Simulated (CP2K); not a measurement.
# CH6FN2P (SMILES NPNCF): PM6

What is the vertical singlet–triplet gap of CH6FN2P at PM6? 

The calculation is run with CP2K 2026.2.

4 further runs of the same task are left out: 4 set aside as unsound or not needed.

### Step 1. The system as given

The species is CH6FN2P (11 atoms), meant as a singlet with charge 0. SMILES: `NPNCF`. The coordinates come from a GFN2-xTB relaxation. This is one conformer, not always the lowest.

Bond lengths: N1–P2 1.683 Å, P2–N3 1.746 Å, N3–C4 1.426 Å, C4–F5 1.375 Å, N1–H6 1.011 Å, N1–H7 1.014 Å, P2–H8 1.412 Å, N3–H9 1.018 Å, C4–H10 1.096 Å, C4–H11 1.101 Å. Some angles: N1–P2–N3 100.0°, P2–N3–C4 119.1°, N3–C4–F5 108.9°, N1–P2–H8 95.7°, N3–P2–H8 91.5°, P2–N1–H6 115.3°, P2–N1–H7 114.3°, P2–N3–H9 111.2°, C4–N3–H9 110.6°, N3–C4–H10 109.4°.

### Step 2. Energy and forces at PM6

Input file calc.inp:

```
&GLOBAL
  PROJECT calc
  RUN_TYPE ENERGY_FORCE
  PRINT_LEVEL MEDIUM
&END GLOBAL

&FORCE_EVAL
  METHOD QS
  &DFT
    # Quickstep
    &QS
      METHOD PM6
      EPS_DEFAULT 1.0E-10
      &SE
        &COULOMB
          CUTOFF [angstrom] 50
          RC_RANGE [angstrom] 0
        &END COULOMB
        &EXCHANGE
          CUTOFF [angstrom] 50
          RC_RANGE [angstrom] 0
        &END EXCHANGE
      &END SE
    &END QS
    # cluster boundary conditions
    &POISSON
      PERIODIC NONE
      POISSON_SOLVER ANALYTIC
    &END POISSON
    &SCF
      SCF_GUESS ATOMIC
      EPS_SCF 1.0E-07
      MAX_SCF 100
      &DIAGONALIZATION
        ALGORITHM STANDARD
      &END DIAGONALIZATION
      &MIXING
        METHOD DIRECT_P_MIXING
        ALPHA 0.4
      &END MIXING
    &END SCF
    &PRINT
      &MOMENTS
        PERIODIC F
        REFERENCE COM
        MAX_MOMENT 1
      &END MOMENTS
      &MO ON
        ENERGIES T
        OCCUPATION_NUMBERS T
        NDIGITS 6
        &EACH
          QS_SCF 0
        &END EACH
        ADD_LAST NUMERIC
      &END MO
      &HIRSHFELD OFF
      &END HIRSHFELD
    &END PRINT
  &END DFT
  &SUBSYS
    # vacuum box
    &CELL
      ABC 15.4 15.7 16.3
      PERIODIC NONE
    &END CELL
    &COORD
      N     -1.344540     1.182730     1.356180
      P     -0.878340    -0.368340     0.900460
      N      0.547350     0.005550    -0.034840
      C      0.924300    -0.863580    -1.100630
      F      1.726040    -0.171410    -1.977010
      H     -1.109370     1.443270     2.304680
      H     -1.071190     1.909640     0.704340
      H     -1.675580    -0.418780    -0.264080
      H      1.344340     0.197670     0.568690
      H      0.030190    -1.168390    -1.656620
      H      1.506800    -1.748370    -0.801170
    &END COORD
    &TOPOLOGY
      &CENTER_COORDINATES
      &END CENTER_COORDINATES
    &END TOPOLOGY
  &END SUBSYS
  # extra output
  &PRINT
    &FORCES ON
    &END FORCES
  &END PRINT
&END FORCE_EVAL
```

The run is started by

```sh
$ OMP_NUM_THREADS=1 cp2k.psmp calc.inp > calc.out
```

Standard output:

```text
CP2K| version string:                                       CP2K version 2026.2
[...]
 GLOBAL| Method name                                                        CP2K
[...]
 GLOBAL| Run type                                                   ENERGY_FORCE
[...]
                             - Atoms:                                         11
[...]
                             - Spherical basis functions:                     31
[...]
 Number of electrons:                                                         32
[...]
     1 P_Mix/Diag. 0.40E+00    0.0     0.76531153       -35.6302319847 -3.56E+01
[...]
    20 DIIS/Diag.  0.77E-07    0.0     0.00000007       -43.2628921287 -1.28E-13
  *** SCF run converged in    20 steps ***
  Core-core repulsion energy [eV]:                           2426.55869867814408
  Core Hamiltonian energy [eV]:                             -1939.11477922229574
  Two-electron integral energy [eV]:                        -3329.37416782858418
  Electronic energy [eV]:                                   -3603.80186313658760
  Total energy [eV]:                                        -1177.24316445844374
  Atomic reference energy [eV]:                              1175.27482321031539
  Heat of formation [kcal/mol]:                               -45.39103109828194
[...]
 SE_DIPOLE| Moment [Debye]         -0.37275259       0.78761888      -1.28240347
 SE_DIPOLE| Derivative [a.u.]       0.00000000       0.00000000       0.00000000
 ENERGY| Total FORCE_EVAL ( QS ) energy [hartree]            -43.262892128685316
 FORCES| Atomic forces [hartree/bohr]
 FORCES|   Atom     x               y               z               |f|
 FORCES|      1 -2.20520440E-02  5.52259043E-02  2.82858698E-02   6.58504638E-02
 FORCES|      2 -1.49974203E-02 -7.55020168E-02  1.01875683E-02   7.76483336E-02
 FORCES|      3  4.35506646E-02  3.10481588E-02  1.11638719E-02   5.46377213E-02
 FORCES|      4  4.61090289E-04 -2.30081111E-02 -2.12036849E-02   3.12918845E-02
 FORCES|      5  1.99792209E-03  4.46491403E-03 -1.27134687E-03   5.05405509E-03
 FORCES|      6  1.87577149E-03  1.12974305E-02  8.28797042E-03   1.41365097E-02
 FORCES|      7 -8.90187434E-04  1.66875776E-02 -1.79717550E-03   1.68076625E-02
 FORCES|      8 -2.81576522E-02 -1.50757427E-02 -2.43106242E-02   4.01389816E-02
 FORCES|      9  1.72339337E-02  8.06860767E-03  4.50340369E-03   1.95548344E-02
 FORCES|     10 -5.90158991E-03 -5.90563895E-03 -1.34210917E-02   1.58060443E-02
 FORCES|     11  6.87951165E-03 -7.30108331E-03 -4.24760957E-04   1.00406135E-02
 FORCES| Sum    -2.66453526E-15  7.21644966E-16 -1.11022302E-15
 FORCES| Total atomic force                                       2.97541842E-15
[...]
```

Run time: 0.43 s. Hardware: 1 thread of Arm Neoverse N1, shared host; peak memory 0.14 GiB.

### Step 3. The triplet at the same level

Input file gas.inp:

```
&FORCE_EVAL
  METHOD Quickstep
  &DFT
    MULTIPLICITY 3
    UKS T
    &QS
      METHOD PM6
      EPS_DEFAULT 1.0E-10
      &SE
        &COULOMB
          CUTOFF [angstrom] 50
          RC_RANGE [angstrom] 0
        &END COULOMB
        &EXCHANGE
          CUTOFF [angstrom] 50
          RC_RANGE [angstrom] 0
        &END EXCHANGE
      &END SE
    &END QS
    ! no periodic images
    &POISSON
      PERIODIC NONE
      POISSON_SOLVER ANALYTIC
    &END POISSON
    ! self-consistent field
    &SCF
      SCF_GUESS ATOMIC
      EPS_SCF 1.0E-07
      MAX_SCF 100
      ADDED_MOS 2
      &DIAGONALIZATION
        ALGORITHM STANDARD
      &END DIAGONALIZATION
      &MIXING
        METHOD DIRECT_P_MIXING
        ALPHA 0.4
      &END MIXING
    &END SCF
    &PRINT
      &MOMENTS
        PERIODIC F
        REFERENCE COM
        MAX_MOMENT 1
      &END MOMENTS
      &MO ON
        ENERGIES T
        OCCUPATION_NUMBERS T
        NDIGITS 6
        &EACH
          QS_SCF 0
        &END EACH
        ADD_LAST NUMERIC
      &END MO
      &HIRSHFELD OFF
      &END HIRSHFELD
    &END PRINT
  &END DFT
  ! atoms, cell and kinds
  &SUBSYS
    &CELL
      ABC 15.4 15.7 16.3
      PERIODIC NONE
    &END CELL
    &COORD
      N     -1.344540     1.182730     1.356180
      P     -0.878340    -0.368340     0.900460
      N      0.547350     0.005550    -0.034840
      C      0.924300    -0.863580    -1.100630
      F      1.726040    -0.171410    -1.977010
      H     -1.109370     1.443270     2.304680
      H     -1.071190     1.909640     0.704340
      H     -1.675580    -0.418780    -0.264080
      H      1.344340     0.197670     0.568690
      H      0.030190    -1.168390    -1.656620
      H      1.506800    -1.748370    -0.801170
    &END COORD
    &TOPOLOGY
      &CENTER_COORDINATES
      &END CENTER_COORDINATES
    &END TOPOLOGY
  &END SUBSYS
  &PRINT
    &FORCES ON
    &END FORCES
  &END PRINT
&END FORCE_EVAL

&GLOBAL
  PROJECT_NAME gas
  RUN_TYPE ENERGY_FORCE
  PRINT_LEVEL MEDIUM
&END GLOBAL
```

The run is started by

```sh
$ OMP_NUM_THREADS=1 cp2k.psmp -i gas.inp > gas.out 2>&1
```

Standard output:

```text
CP2K| version string:                                       CP2K version 2026.2
[...]
 GLOBAL| Method name                                                        CP2K
[...]
 GLOBAL| Run type                                                   ENERGY_FORCE
[...]
                             - Atoms:                                         11
[...]
                             - Spherical basis functions:                     31
[...]
 Number of electrons:                                                         17
[...]
     1 P_Mix/Diag. 0.40E+00    0.0     0.38334827       -35.6302319847 -3.56E+01
[...]
    36 DIIS/Diag.  0.59E-07    0.0     0.00000010       -43.1457504575 -1.71E-13
  *** SCF run converged in    36 steps ***
  Core-core repulsion energy [eV]:                           2426.55869867814408
  Core Hamiltonian energy [eV]:                             -1932.26555533899909
  Two-electron integral energy [eV]:                        -3336.69744163730547
  Electronic energy [eV]:                                   -3600.61427615765206
  Total energy [eV]:                                        -1174.05557747950775
  Atomic reference energy [eV]:                              1175.27482321031539
  Heat of formation [kcal/mol]:                                28.11647672179548
[...]
 SE_DIPOLE| Moment [Debye]         -0.51634017       0.04167265      -1.32802279
 SE_DIPOLE| Derivative [a.u.]       0.00000000       0.00000000       0.00000000
 ENERGY| Total FORCE_EVAL ( QS ) energy [hartree]            -43.145750457547344
 FORCES| Atomic forces [hartree/bohr]
 FORCES|   Atom     x               y               z               |f|
 FORCES|      1 -3.58060427E-02  6.28931243E-02  4.16249552E-02   8.34880511E-02
 FORCES|      2 -1.79721224E-02 -5.44368629E-02 -1.99310724E-03   5.73615002E-02
 FORCES|      3  4.73887487E-02 -2.41178811E-02  4.31928802E-02   6.85054055E-02
 FORCES|      4  8.07260104E-03 -1.35894511E-02 -5.76902504E-02   5.98164280E-02
 FORCES|      5  5.61973587E-03  5.98850447E-04 -6.77973266E-03   8.82637117E-03
 FORCES|      6  8.81605926E-04  1.16820874E-02  8.27548569E-03   1.43433628E-02
 FORCES|      7  1.65413325E-03  1.44602640E-02 -4.74179358E-04   1.45622882E-02
 FORCES|      8 -2.98409166E-02 -1.78729264E-02 -1.98138384E-02   4.00313626E-02
 FORCES|      9  2.02453822E-02  3.28548083E-02  1.98947505E-03   3.86428769E-02
 FORCES|     10 -2.64913161E-03 -7.46361981E-03 -1.32836472E-02   1.54654066E-02
 FORCES|     11  2.40600635E-03 -5.00839306E-03  4.95195905E-03   7.44276602E-03
 FORCES| Sum     1.80411242E-16  3.60822483E-16  4.02455846E-16
 FORCES| Total atomic force                                       5.69834878E-16
[...]
```

Wall time 0.52 s (1 thread of Arm Neoverse N1, shared host); peak memory 0.14 GiB.

### Step 4. Summary of results

At PM6:

```
                                          quantity           value
                             singlet: total energy    -43.26289 Eh
                            singlet: dipole moment          1.55 D
                              singlet: HOMO energy        -8.90 eV
singlet: heat of formation at this unrelaxed shape  -45.4 kcal/mol
                 singlet: largest force on an atom      3.993 eV/Å
                             triplet: total energy    -43.14575 Eh
                            triplet: dipole moment          1.43 D
       triplet: HOMO energy (highest over α and β)        -5.84 eV
        triplet: LUMO energy (lowest over α and β)        -1.63 eV
triplet: heat of formation at this unrelaxed shape   28.1 kcal/mol
                 triplet: largest force on an atom      4.293 eV/Å
  vertical energy of the triplet above the singlet        3.188 eV
```

What this shows: At this shape the triplet lies 3.19 eV (308 kJ/mol) above the singlet. The largest force (singlet) is 3.99 eV/Å: the shape isn't a stationary point for this species at this level.
